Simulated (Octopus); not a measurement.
# NO+ (nitrosonium), step by step, part 2 of 4

Octopus 16.4. Earlier steps stand in the parts before.

### 3 Energy and gradient at PZ81 LDA (scalar, in the pseudopotentials, hscv_lda potentials, box margin 4.50002 angstrom, extra states 0, grid spacing 0.160976 angstrom, mix field default) (run 2)

The run is started by

```sh
$ OMP_NUM_THREADS=1 octopus > gs.log
```

The log of the run:

```text
Version                : 16.4
************************** Calculation Mode **************************
Input: [CalculationMode = gs]
Input: [SpinComponents = unpolarized]
******************************* Space ********************************
Octopus will run in 3 dimension(s).
Octopus will treat the system as periodic in 0 dimension(s).
Input: [AllElectronType = no]
Input: [PseudopotentialSet = hscv_lda]
Reading Coordinates from Coordinates block
****************************** Species *******************************
** Warning:
**   Eigenstate for l =  1 is not normalized
**   (abs(1 - norm) =     0.000020)
  Species 'N'
    type             : pseudopotential
    file format      : QSO
    valence charge   : 5.0
    atomic number    :   7
    form on file     : semilocal
    orbital origin   : from file
    lmax             : 1
    llocal           : 1
    projectors per l : 1
    total projectors : 1
    application form : kleinman-bylander
    orbitals         :  4
    bound orbitals   :  4
  Species 'O'
    type             : pseudopotential
    file format      : QSO
    valence charge   : 6.0
    atomic number    :   8
    form on file     : semilocal
    orbital origin   : from file
    lmax             : 1
    llocal           : 1
    projectors per l : 1
    total projectors : 1
    application form : kleinman-bylander
    orbitals         :  4
    bound orbitals   :  4
***************************** Symmetries *****************************
Symmetry elements : (Cinf) (sigma)
Symmetry group    : Cinfv
Input: [CurvMethod = curv_affine]
Input: [DerivativesStencil = stencil_star]
Input: [SmearingFunction = semiconducting]
Input: [SymmetrizeDensity = no]
******************************* States *******************************
Total electronic charge  =       10.000
Number of states         =        5
States block-size        =        4
************************** Parallelization ***************************
Info: Octopus will run in *serial*
******************************** Grid ********************************
Simulation Box:
  Type = minimum
  Radius  [A] =   4.500
Main mesh:
  Spacing [A] = ( 0.161, 0.161, 0.161)    volume/point [A^3] =      0.00417
  # inner mesh =     107639
  # total mesh =     149887
  Grid Cutoff [eV] =  1451.115427    Grid Cutoff [Ry] =   106.655026
Input: [StatesPack = yes]
Input: [StatesOrthogonalization = cholesky_serial]
**************************** Theory Level ****************************
Input: [TheoryLevel = kohn_sham]
Exchange-correlation:
  Exchange
    Slater exchange (LDA)
  Correlation
    Perdew & Zunger (Modified) (LDA)
****************************** Hartree *******************************
Input: [DressedOrbitals = no]
The chosen Poisson solver is 'interpolating scaling functions'
Input: [FilterPotentials = filter_TS]
Info: Pseudopotential for N
  Radii for localized parts:
    local part     =  1.3 A
    non-local part =  0.8 A
    orbitals       =  4.2 A
Info: Pseudopotential for O
  Radii for localized parts:
    local part     =  1.4 A
    non-local part =  0.8 A
    orbitals       =  3.8 A
Input: [RelativisticCorrection = non_relativistic]
Input: [DFTULevel = dft_u_none]
Input: [MagneticConstrain = 0]
****************** Approximate memory requirements *******************
Mesh
  global  :       1.1 MiB
  local   :       4.6 MiB
  total   :       5.7 MiB
States
  real    :       5.7 MiB (par_kpoints + par_states + par_domains)
  complex :      11.4 MiB (par_kpoints + par_states + par_domains)
Info: Generating external potential
      done.
Input: [InteractionTiming = timing_exact]
Info: Octopus initialization completed.
Info: Starting calculation mode.
Info: Allocating ground state wave-functions
      Block       1 contains       4 states:       1 -       4
      Block       2 contains       1 states:       5 -       5
Info: Ground-state allocation done.
**************************** Eigensolver *****************************
Input: [Eigensolver = cg]
Input: [Preconditioner = pre_filter]
Input: [PreconditionerFilterFactor = 0.5000]
Input: [SubspaceDiagonalization = standard]
Input: [MixField = potential] (what to mix during SCF cycles)
Input: [MixingScheme = broyden]
Info: Mixing uses    4 steps and restarts after   20 steps.
Input: [LCAOStart = lcao_states]
Input: [LCAOScaleFactor = 1.000]
Input: [LCAOMaximumOrbitalRadius = 10.58 A]
Info: Double-precision storage for     3 extra orbitals will be allocated.
Info: Unnormalized total charge =     10.999689
Info: Renormalized total charge =     10.000000
Info: Setting up Hamiltonian.
Info: Performing initial LCAO calculation with      8 orbitals.
Info: Getting Hamiltonian matrix elements.
Eigenvalues [eV]
 #st  Spin   Eigenvalue      Occupation
   1   --   -50.520782       2.000000
   2   --   -32.629344       2.000000
   3   --   -29.989655       2.000000
   4   --   -29.989655       2.000000
   5   --   -26.711280       2.000000
Info: Ground-state restart information will be written to 'restart/gs'.
Info: SCF using real wavefunctions.
Info: Starting SCF iteration.
*********************** SCF CYCLE ITER #    1 ************************
 etot  = -7.96991704E+02 abs_ev   =  1.67E+01 rel_ev   =  4.68E-02
 ediff =        2.93E+01 abs_dens =  2.58E+00 rel_dens =  2.58E-01
Converged eigenvectors: 0
#  State  Eigenvalue [eV]  Occupation    Error
      1      -52.993766    2.000000   ( 1.3E-01)
      2      -33.550240    2.000000   ( 9.3E-02)
      3      -31.990907    2.000000   ( 1.4E-01)
      4      -31.990907    2.000000   ( 1.4E-01)
      5      -27.656156    2.000000   ( 8.6E-02)
                                                                     ^
*********************** SCF CYCLE ITER #    2 ************************
 etot  = -7.40291946E+02 abs_ev   =  2.95E+01 rel_ev   =  9.03E-02
 ediff =        2.08E+00 abs_dens =  1.47E+00 rel_dens =  1.47E-01
Converged eigenvectors: 0
#  State  Eigenvalue [eV]  Occupation    Error
      1      -49.269489    2.000000   ( 2.9E-02)
      2      -29.745765    2.000000   ( 4.1E-02)
      3      -28.859762    2.000000   ( 3.6E-02)
      4      -28.859762    2.000000   ( 3.6E-02)
      5      -26.690255    2.000000   ( 1.9E-02)
                                                                     ^
[eigenvalue tables of the cycles between left out]
*********************** SCF CYCLE ITER #    3 ************************
 etot  = -7.25364215E+02 abs_ev   =  1.07E+01 rel_ev   =  3.38E-02
 ediff =        5.49E-01 abs_dens =  2.15E-01 rel_dens =  2.15E-02
*********************** SCF CYCLE ITER #    4 ************************
 etot  = -6.96735727E+02 abs_ev   =  2.15E+01 rel_ev   =  7.29E-02
 ediff =        1.05E+00 abs_dens =  5.02E-01 rel_dens =  5.02E-02
*********************** SCF CYCLE ITER #    5 ************************
 etot  = -6.93198184E+02 abs_ev   =  9.03E-01 rel_ev   =  3.07E-03
 ediff =        1.30E-01 abs_dens =  1.86E-01 rel_dens =  1.86E-02
*********************** SCF CYCLE ITER #    6 ************************
 etot  = -6.94881793E+02 abs_ev   =  1.82E+00 rel_ev   =  6.14E-03
 ediff =        6.19E-02 abs_dens =  1.09E-01 rel_dens =  1.09E-02
*********************** SCF CYCLE ITER #    7 ************************
 etot  = -6.95746181E+02 abs_ev   =  1.69E-01 rel_ev   =  5.71E-04
 ediff =        3.18E-02 abs_dens =  9.65E-02 rel_dens =  9.65E-03
*********************** SCF CYCLE ITER #    8 ************************
 etot  = -6.96319293E+02 abs_ev   =  2.23E-01 rel_ev   =  7.53E-04
 ediff =        2.11E-02 abs_dens =  1.28E-02 rel_dens =  1.28E-03
*********************** SCF CYCLE ITER #    9 ************************
 etot  = -6.96148498E+02 abs_ev   =  6.87E-03 rel_ev   =  2.32E-05
 ediff =        6.28E-03 abs_dens =  1.45E-02 rel_dens =  1.45E-03
*********************** SCF CYCLE ITER #   10 ************************
 etot  = -6.96018127E+02 abs_ev   =  3.39E-02 rel_ev   =  1.15E-04
 ediff =        4.79E-03 abs_dens =  6.22E-03 rel_dens =  6.22E-04
*********************** SCF CYCLE ITER #   11 ************************
 etot  = -6.95911191E+02 abs_ev   =  5.66E-02 rel_ev   =  1.91E-04
 ediff =        3.93E-03 abs_dens =  3.93E-03 rel_dens =  3.93E-04
*********************** SCF CYCLE ITER #   12 ************************
 etot  = -6.95828972E+02 abs_ev   =  1.37E-02 rel_ev   =  4.63E-05
 ediff =        3.02E-03 abs_dens =  4.80E-03 rel_dens =  4.80E-04
*********************** SCF CYCLE ITER #   13 ************************
 etot  = -6.95816513E+02 abs_ev   =  1.80E-02 rel_ev   =  6.10E-05
 ediff =        4.58E-04 abs_dens =  6.30E-04 rel_dens =  6.30E-05
*********************** SCF CYCLE ITER #   14 ************************
 etot  = -6.95803416E+02 abs_ev   =  3.26E-03 rel_ev   =  1.10E-05
 ediff =        4.81E-04 abs_dens =  9.13E-04 rel_dens =  9.13E-05
*********************** SCF CYCLE ITER #   15 ************************
 etot  = -6.95794049E+02 abs_ev   =  5.18E-04 rel_ev   =  1.75E-06
 ediff =        3.44E-04 abs_dens =  1.01E-03 rel_dens =  1.01E-04
*********************** SCF CYCLE ITER #   16 ************************
 etot  = -6.95801574E+02 abs_ev   =  1.14E-03 rel_ev   =  3.85E-06
 ediff =        2.77E-04 abs_dens =  4.60E-04 rel_dens =  4.60E-05
*********************** SCF CYCLE ITER #   17 ************************
 etot  = -6.95802591E+02 abs_ev   =  5.86E-05 rel_ev   =  1.98E-07
 ediff =        3.74E-05 abs_dens =  5.83E-05 rel_dens =  5.83E-06
*********************** SCF CYCLE ITER #   18 ************************
 etot  = -6.95800682E+02 abs_ev   =  4.01E-04 rel_ev   =  1.36E-06
 ediff =        7.01E-05 abs_dens =  9.61E-05 rel_dens =  9.61E-06
*********************** SCF CYCLE ITER #   19 ************************
 etot  = -6.95800356E+02 abs_ev   =  9.14E-05 rel_ev   =  3.09E-07
 ediff =        1.20E-05 abs_dens =  1.15E-05 rel_dens =  1.15E-06
*********************** SCF CYCLE ITER #   20 ************************
 etot  = -6.95801137E+02 abs_ev   =  1.88E-04 rel_ev   =  6.37E-07
 ediff =        2.87E-05 abs_dens =  4.11E-05 rel_dens =  4.11E-06
*********************** SCF CYCLE ITER #   21 ************************
 etot  = -6.95801256E+02 abs_ev   =  3.33E-05 rel_ev   =  1.13E-07
 ediff =        4.37E-06 abs_dens =  9.30E-06 rel_dens =  9.30E-07
Converged eigenvectors: 0
#  State  Eigenvalue [eV]  Occupation    Error
      1      -45.174421    2.000000   ( 8.9E-07)
      2      -27.361538    2.000000   ( 2.9E-07)
      3      -26.010605    2.000000   ( 3.1E-07)
      4      -26.010605    2.000000   ( 3.1E-07)
      5      -23.214284    2.000000   ( 7.8E-07)
                                                                     ^
*********************** SCF CYCLE ITER #   22 ************************
 etot  = -6.95801149E+02 abs_ev   =  9.79E-06 rel_ev   =  3.31E-08
 ediff =        3.95E-06 abs_dens =  8.04E-06 rel_dens =  8.04E-07
Converged eigenvectors: 0
#  State  Eigenvalue [eV]  Occupation    Error
      1      -45.174421    2.000000   ( 7.8E-07)
      2      -27.361528    2.000000   ( 3.2E-07)
      3      -26.010602    2.000000   ( 2.4E-07)
      4      -26.010602    2.000000   ( 2.4E-07)
      5      -23.214295    2.000000   ( 6.0E-07)
                                                                     ^
Info: SCF converged in   22 iterations
** Warning:
**   Some of the states are not fully converged!
Info: Number of matrix-vector products:       1104
Octopus emitted 2 warnings.
```

Run time: 5.7 s. Hardware: 1 thread of Intel Xeon 6975P-C (Granite Rapids), shared host; peak memory 0.1 GiB.

Runs 3 to 10 aren't shown in full; the table further down has their settings and results.

(Part 2 of 4 ends here.)
